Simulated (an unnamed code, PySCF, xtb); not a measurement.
Gas-phase reaction in SMILES: Cl[Si](Cl)(Cl)Cl [tetrachlorosilane] + 4 [H][H] (H2) -> 4 Cl (HCl) + [SiH4] (SiH4)
Structures are relaxed separately at B3LYP-D3(BJ)/def2-TZVP in the unnamed code. Frequencies are from the unnamed code or PySCF.

Quantity: energy of full hydrogenation (enthalpy at 298 K, with B3LYP-D3(BJ) rigid-rotor harmonic-oscillator terms), in kcal/mol. Correlated levels leave the core frozen unless marked. No spin-orbit coupling. No relativistic terms. FCI takes restricted orbitals. CBS(X,Y): correlation extrapolated as X^-3; Hartree-Fock from the larger set. The bracket is a focal-point correction in the basis named.

From measured enthalpies of formation at 298 K: 78.5 kcal/mol (Cl[Si](Cl)(Cl)Cl -158.4, G2/97 table; [H][H] (H2) 0.0, ATcT 1.112; Cl (HCl) -22.0, ATcT 1.112; [SiH4] (SiH4) 8.2, G2/97 table). It holds spin-orbit effects, which the calculations lack, and core correlation, which the frozen-core levels lack. This is an older compilation, not checked against later work.

```
level                                                                             program  energy of full hydrogenation (kcal/mol)  error against measurement
-------------------------------------------------------------------------  --------------  ---------------------------------------  -------------------------
GFN2-xTB                                                                              xtb                                     31.5                      -47.0
r2SCAN/def2-TZVPD                                                                 unnamed                                     79.4                        0.9
B3LYP-D4/def2-TZVPD                                                       unnamed + dftd4                                     74.1                       -4.4
CAM-B3LYP-D4/def2-TZVPD                                                   unnamed + dftd4                                     69.7                       -8.8
B2PLYP-D4/def2-TZVPD                                                      unnamed + dftd4                                     76.2                       -2.3
B2PLYP/def2-TZVPD                                                                 unnamed                                     72.8                       -5.7
SCS-MP2/cc-pV(T+d)Z                                                               unnamed                                     73.6                       -4.9
FCI/STO-3G                                                                        unnamed                                     92.2                       13.7
RI-MP2/CBS(aug-cc-pV(T+d)Z,aug-cc-pV(Q+d)Z)+[CCSD(T)-MP2]/aug-cc-pV(D+d)Z         unnamed                                     75.4                       -3.1
RI-MP2/CBS(cc-pV(T+d)Z,cc-pV(Q+d)Z)+[CCSD(T)-MP2]/cc-pV(T+d)Z                     unnamed                                     75.3                       -3.2
```
